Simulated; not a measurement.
Reaction: NH3 (SMILES N) + H+ → NH4+ (SMILES [NH4+])
Each species at its own B3LYP-D3(BJ)/def2-TZVP minimum.

Total energies in hartree. Open shells are spin-unrestricted; no spin-orbit coupling. Cores are frozen in correlated methods. No relativity.

```tsv
species	HF/cc-pVTZ	CCSD(T)/cc-pVTZ	HF/cc-pVQZ	CCSD(T)/cc-pVQZ	CCSDT(Q)/cc-pVQZ
1: NH3 (azane, SMILES N)	-56.21775	-56.47304	-56.22299	-56.49297	-56.49347
2: NH4+ (SMILES [NH4+])	-56.56395	-56.81531	-56.56782	-56.83233	-56.83273
```

Work out the proton affinity (enthalpy at 298 K, B3LYP-D3(BJ) rigid-rotor harmonic-oscillator terms), positive where energy is released in kcal/mol: take Hartree-Fock from cc-pVQZ, extrapolate the CCSD(T) correlation energy as X^-3 (X = 3, 4), and add CCSDT(Q) - CCSD(T) in cc-pVQZ. The further terms named in the bracket sum to -0.01276 hartree. 1 hartree = 627.51 kcal/mol.


Species 1: correlation (64·(-0.26998) - 27·(-0.25529))/37 = -0.28070; step -0.00050; E1 = -56.22299 + (-0.28070) + (-0.00050) = -56.50419
H+ has no electrons: E = 0
Species 2: correlation (64·(-0.26451) - 27·(-0.25136))/37 = -0.27411; step -0.00040; E2 = -56.56782 + (-0.27411) + (-0.00040) = -56.84233
+1·E1 -1·E2 -0.01276 = 0.32538 hartree = 204.2 kcal/mol. From measured enthalpies of formation at 298 K: 203.8 kcal/mol (Active Thermochemical Tables 1.112 (ions: stationary electron), as tabulated in the package chemicals). The calculations leave out spin-orbit terms. The composite differs from it by +0.4 kcal/mol; core, relativistic and spin-orbit terms are not in it.
